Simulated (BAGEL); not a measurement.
# One shape, several levels: CH4S2 (methyl hydrodisulfide)

Aim: a comparison of 6 runs (HF/STO-3G, HF/def2-SVP, HF/pcseg-2, B3LYP/6-31G*, PBE0/def2-SVP, RI-MP2/6-31+G*) of CH4S2 (methyl hydrodisulfide). 

The results are computed with BAGEL 1.2.2.

## Step 1: Starting point

The species is CH4S2 (7 atoms), meant as a singlet with charge 0. SMILES: `CSS`. The coordinates come from a PBE0-D4/def2-TZVP relaxation. This is one conformer, not always the lowest.

Bond lengths: C1–S2 1.802 Å, S2–S3 2.037 Å, C1–H4 1.090 Å, C1–H5 1.089 Å, C1–H6 1.093 Å, S3–H7 1.349 Å. Angles: C1–S2–S3 103.0°, S2–C1–H4 111.1°, S2–C1–H5 110.8°, S2–C1–H6 106.0°, S2–S3–H7 99.3°, H4–C1–H5 110.4°, H4–C1–H6 109.2°, H5–C1–H6 109.3°.

## Step 2: A single-point energy at HF/STO-3G (run 1)

hf.json

```json
{ "bagel" : [

{
  "title" : "molecule",
  "basis" : "sto-3g",
  "df_basis" : "qzvpp-jkfit",
  "geometry" : [
    { "atom" : "C", "xyz" : [ -1.43184548,  1.00344457, -0.48093530 ] },
    { "atom" : "S", "xyz" : [  0.77611052,  0.59224017,  2.07983257 ] },
    { "atom" : "S", "xyz" : [  3.66398998, -1.34567397,  0.43047961 ] },
    { "atom" : "H", "xyz" : [ -2.21192443, -0.80426744, -1.08489177 ] },
    { "atom" : "H", "xyz" : [ -0.53913886,  1.96399236, -2.06754935 ] },
    { "atom" : "H", "xyz" : [ -2.95269707,  2.18490135,  0.26418371 ] },
    { "atom" : "H", "xyz" : [  2.81115658, -3.72313841,  0.77214209 ] }
  ]
},
{
  "title" : "hf",
  "df" : false
},
{
  "title" : "print",
  "file" : "orbitals.molden",
  "orbitals" : true
}

]}
```

Run with:

```sh
$ BAGEL_NUM_THREADS=1 BAGEL hf.json > hf.out
```

The log of the run:

```text
* using 1 threads per process

  ===============================================================
  ===============================================================

  *** Geometry ***

  { "atom" : "C", "xyz" : [     -1.431845,      1.003445,     -0.480935 ] },
  { "atom" : "S", "xyz" : [      0.776111,      0.592240,      2.079833 ] },
  { "atom" : "S", "xyz" : [      3.663990,     -1.345674,      0.430480 ] },
  { "atom" : "H", "xyz" : [     -2.211924,     -0.804267,     -1.084892 ] },
  { "atom" : "H", "xyz" : [     -0.539139,      1.963992,     -2.067549 ] },
  { "atom" : "H", "xyz" : [     -2.952697,      2.184901,      0.264184 ] },
  { "atom" : "H", "xyz" : [      2.811157,     -3.723138,      0.772142 ] },

  Number of auxiliary basis functions:      403

  Since a DF basis is specified, we compute 2- and 3-index integrals:
    o Being stored without compression. Storage requirement is 0.002 GB

  Number of basis functions:       27
  Number of electrons      :       42

    * METHOD: MOLECULE                             0.14

  *** RHF ***

  === Nuclear Repulsion ===
   150.1456126221

      * DIIS with orbital gradients will be used.

  === RHF iteration (sto-3g) ===
      0       -826.00539162          0.01435893           0.07
      1       -826.07209197          0.00305106           0.06
      2       -826.07635894          0.00049946           0.06
      3       -826.07649138          0.00010523           0.06
      4       -826.07649760          0.00002752           0.06
      5       -826.07649812          0.00000542           0.06
      6       -826.07649814          0.00000170           0.06
      7       -826.07649815          0.00000056           0.06
      8       -826.07649815          0.00000012           0.05
      9       -826.07649815          0.00000002           0.05
     10       -826.07649815          0.00000001           0.05
    * SCF iteration converged.

    * Permanent dipole moment:
           (    0.374410,     0.217410,     0.208797) a.u.

    * METHOD: HF                                   0.74

    * METHOD: PRINT                                0.00

  ===============================================================
```

Run time: 1.1 s. Hardware: 1 thread of Intel Xeon Platinum 8259CL at 2.50GHz (Skylake/Cascade Lake), shared host.

## Step 3: The energy at HF/def2-SVP (density fitting with svp-jkfit) (run 2)

hf.json

```json
{ "bagel": [

{
  "title": "molecule",
  "basis": "svp",
  "df_basis": "svp-jkfit",
  "geometry": [
    { "atom": "C", "xyz": [    -1.43184548,     1.00344457,    -0.48093530 ] },
    { "atom": "S", "xyz": [     0.77611052,     0.59224017,     2.07983257 ] },
    { "atom": "S", "xyz": [     3.66398998,    -1.34567397,     0.43047961 ] },
    { "atom": "H", "xyz": [    -2.21192443,    -0.80426744,    -1.08489177 ] },
    { "atom": "H", "xyz": [    -0.53913886,     1.96399236,    -2.06754935 ] },
    { "atom": "H", "xyz": [    -2.95269707,     2.18490135,     0.26418371 ] },
    { "atom": "H", "xyz": [     2.81115658,    -3.72313841,     0.77214209 ] }
  ]
},

{
  "title": "hf"
},

{
  "title": "print",
  "file": "orbitals.molden",
  "orbitals": true
}

]}
```

Run with:

```sh
$ BAGEL_NUM_THREADS=1 BAGEL hf.json > hf.out
```

The log of the run:

```text
* using 1 threads per process

  ===============================================================
  ===============================================================

  *** Geometry ***

  { "atom" : "C", "xyz" : [     -1.431845,      1.003445,     -0.480935 ] },
  { "atom" : "S", "xyz" : [      0.776111,      0.592240,      2.079833 ] },
  { "atom" : "S", "xyz" : [      3.663990,     -1.345674,      0.430480 ] },
  { "atom" : "H", "xyz" : [     -2.211924,     -0.804267,     -1.084892 ] },
  { "atom" : "H", "xyz" : [     -0.539139,      1.963992,     -2.067549 ] },
  { "atom" : "H", "xyz" : [     -2.952697,      2.184901,      0.264184 ] },
  { "atom" : "H", "xyz" : [      2.811157,     -3.723138,      0.772142 ] },

  Number of auxiliary basis functions:      403

  Since a DF basis is specified, we compute 2- and 3-index integrals:
    o Being stored without compression. Storage requirement is 0.016 GB

  Number of basis functions:       70
  Number of electrons      :       42

    * METHOD: MOLECULE                             0.18

  *** RHF ***

  === Nuclear Repulsion ===
   150.1456126221

      * DIIS with orbital gradients will be used.

  === RHF iteration (svp) ===
      0       -834.90517744          0.01185693           0.04
      1       -834.96014521          0.00489671           0.04
      2       -834.96835751          0.00134883           0.04
      3       -834.96933130          0.00020256           0.04
      4       -834.96935640          0.00004667           0.04
      5       -834.96935888          0.00001459           0.04
      6       -834.96935912          0.00000473           0.04
      7       -834.96935915          0.00000181           0.05
      8       -834.96935916          0.00000059           0.05
      9       -834.96935916          0.00000020           0.05
     10       -834.96935916          0.00000006           0.04
     11       -834.96935916          0.00000002           0.04
     12       -834.96935916          0.00000001           0.04
    * SCF iteration converged.

    * Permanent dipole moment:
           (    0.596744,     0.272313,     0.413933) a.u.

    * METHOD: HF                                   0.69

    * METHOD: PRINT                                0.01

  ===============================================================
```

It took 1.1 s on 1 thread of Intel Xeon Platinum 8259CL at 2.50GHz (Skylake/Cascade Lake), shared host.

Runs 3 to 5 aren't shown in full; the table further down has their settings and results.

## Step 4: Energy and gradient at RI-MP2/6-31+G(d) (density fitting with qzvpp-jkfit, cc-pv5z-ri for correlation, spherical functions) (run 6)

input.json

```json
{ "bagel": [

{
  "title": "molecule",
  "basis": "6-31+gs.json",
  "df_basis": "qzvpp-jkfit",
  "angstrom": "false",
  "geometry": [
    { "atom": "C", "xyz": [    -1.43184548,     1.00344457,    -0.48093530 ] },
    { "atom": "S", "xyz": [     0.77611052,     0.59224017,     2.07983257 ] },
    { "atom": "S", "xyz": [     3.66398998,    -1.34567397,     0.43047961 ] },
    { "atom": "H", "xyz": [    -2.21192443,    -0.80426744,    -1.08489177 ] },
    { "atom": "H", "xyz": [    -0.53913886,     1.96399236,    -2.06754935 ] },
    { "atom": "H", "xyz": [    -2.95269707,     2.18490135,     0.26418371 ] },
    { "atom": "H", "xyz": [     2.81115658,    -3.72313841,     0.77214209 ] }
  ]
},

{
  "title": "force",
  "method": [
    {
      "title": "mp2",
      "ncore": 11,
      "aux_basis": "cc-pv5z-ri"
    }
  ]
}

]}
```

The basis set 6-31+G* is read from a file made from the Basis Set Exchange's data (not shown).

Run with:

```sh
$ BAGEL_NUM_THREADS=1 BAGEL input.json > input.out
```

The log of the run:

```text
* using 1 threads per process

  ===============================================================
  ===============================================================

  *** Geometry ***

  { "atom" : "C", "xyz" : [     -1.431845,      1.003445,     -0.480935 ] },
  { "atom" : "S", "xyz" : [      0.776111,      0.592240,      2.079833 ] },
  { "atom" : "S", "xyz" : [      3.663990,     -1.345674,      0.430480 ] },
  { "atom" : "H", "xyz" : [     -2.211924,     -0.804267,     -1.084892 ] },
  { "atom" : "H", "xyz" : [     -0.539139,      1.963992,     -2.067549 ] },
  { "atom" : "H", "xyz" : [     -2.952697,      2.184901,      0.264184 ] },
  { "atom" : "H", "xyz" : [      2.811157,     -3.723138,      0.772142 ] },

  Number of auxiliary basis functions:      403

[... 23 lines left out ...]
    * SCF iteration converged.
[... 1 line left out ...]
    * Permanent dipole moment:
[... 13 lines left out ...]
      MP2 correlation energy:   -0.3709972638
[... 1 line left out ...]
    * Permanent dipole moment: MP2 unrelaxed
[... 10 lines left out ...]
    * Permanent dipole moment: MP2 relaxed
           (    0.612376,     0.294442,     0.419433) a.u.

  * Nuclear energy gradient

    o Atom   0
        x          0.0002358549
        y          0.0002599699
        z          0.0003092444
    o Atom   1
        x          0.0043525772
        y         -0.0058908009
        z         -0.0090591480
    o Atom   2
        x         -0.0055646412
        y          0.0067371876
        z          0.0041411539
    o Atom   3
        x          0.0011715082
        y          0.0008092264
        z          0.0015302264
    o Atom   4
        x          0.0000457014
        y         -0.0004590469
        z          0.0019008078
    o Atom   5
        x          0.0011203031
        y         -0.0004965936
        z          0.0003778097
    o Atom   6
        x         -0.0013613035
        y         -0.0009599424
        z          0.0007999058

    * METHOD: FORCE                                9.24

  ===============================================================
```

Wall time 9.9 s (1 thread of Intel Xeon Platinum 8259CL at 2.50GHz (Skylake/Cascade Lake), shared host); peak memory 0.26 GiB.

## Step 5: All runs side by side

```
run                                                                                               level  integral approximation      task  gradient kind  energy (Eh)  dipole moment (D)  HOMO energy (eV)  LUMO energy (eV)  wall time
  1                                                                                           HF/STO-3G                    none    energy              –  -826.076498               1.22             -6.99              9.56      1.1 s
  2                                                        HF/def2-SVP (density fitting with svp-jkfit)               svp-jkfit    energy              –  -834.969359               1.97             -9.75              3.98      1.1 s
  3                                                       HF/pcseg-2 (density fitting with qzvpp-jkfit)             qzvpp-jkfit    energy              –  -835.295464               1.96             -9.80              2.58      2.8 s
  4                                B3LYP/6-31G* (density fitting with qzvpp-jkfit, spherical functions)             qzvpp-jkfit    energy              –  -836.882064               1.99             -6.65             -0.66      7.2 s
  5                                                    PBE0/def2-SVP (density fitting with qzvpp-jkfit)             qzvpp-jkfit  gradient       analytic  -836.283382               1.87                 –                 –       12 s
  6  RI-MP2/6-31+G* (density fitting with qzvpp-jkfit, cc-pv5z-ri for correlation, spherical functions)             qzvpp-jkfit  gradient       analytic  -835.579964               2.03                 –                 –      9.9 s
```

## Step 6: What came out

```
                                                      quantity          value
                                           run 6: total energy  -835.57996 Eh
run 6: dipole moment (of the density that the program reports)         2.03 D
           run 6: correlation energy (11 core orbitals frozen)     -371.0 mEh
                               run 6: largest force on an atom     0.599 eV/Å
```

In words: The dipole moment runs from 1.22 D (HF/STO-3G) to 2.03 D (RI-MP2/6-31+G*). The two ends differ in method and basis. Among the like runs compared (one geometry, species and surroundings), the HOMO–LUMO gap runs from 5.99 eV (B3LYP/6-31G*) to 16.55 eV (HF/STO-3G). Totals of different functionals can't be ranked against each other. In run 1 the basis is minimal, so dipoles, gaps and forces are rough. All runs together took 34 s, the longest 12 s.
